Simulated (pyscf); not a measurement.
`[SiH3][PH2]` + `[SiH2]` [singlet] -> `[SiH2]=[P][SiH3]` + `[H][H]`, a concerted two-bond exchange (singlet surface; H–P, H–P broken, P–Si, H–H formed). PySCF, gas phase, ωB97X-D3(BJ)/def2-SVP geometries. Energies in eV from the separated reactants.

AM1 to PM7: differences of heats of formation from MOPAC, which are fitted to 298 K values and so differ in kind from electronic energies by zero-point and thermal terms. 

**Question.** In single points PM7 puts the saddle at 1.58 eV and the reaction energy at -5.19 eV. Should these be trusted to within a few kcal/mol? Compare with ωB97M-D3(BJ)/def2-TZVP.

**Answer.** ωB97M-D3(BJ)/def2-TZVP gives ΔE‡ = 1.01 eV and ΔE = -1.01 eV. PM7 lies 0.57 eV over it in the barrier and 4.19 eV under it in the reaction energy, so on this step it does not hold to within 0.13 eV. ωB97M-D3(BJ)/def2-TZVP has limits of its own. On the reactant side the descent ends in an adduct with a P–Si contact, 1.40 eV under the separated species and 2.22 eV under the saddle at ωB97X-D3(BJ)/def2-TZVP. What is counted as formed (P–Si) is already present as a longer contact in the reactant adduct; forming that adduct is a step of its own. At ωB97X-D3(BJ)/def2-TZVP the barrier from the zero used here is 0.81 eV. The same reactants have a lower exit, to H₃Si–SiH₂–PH₂ (barrier +0.06 eV at ωB97M-D3(BJ)/def2-TZVP, against +1.01 eV here). One saddle was located; it need not be the lowest between these sides.
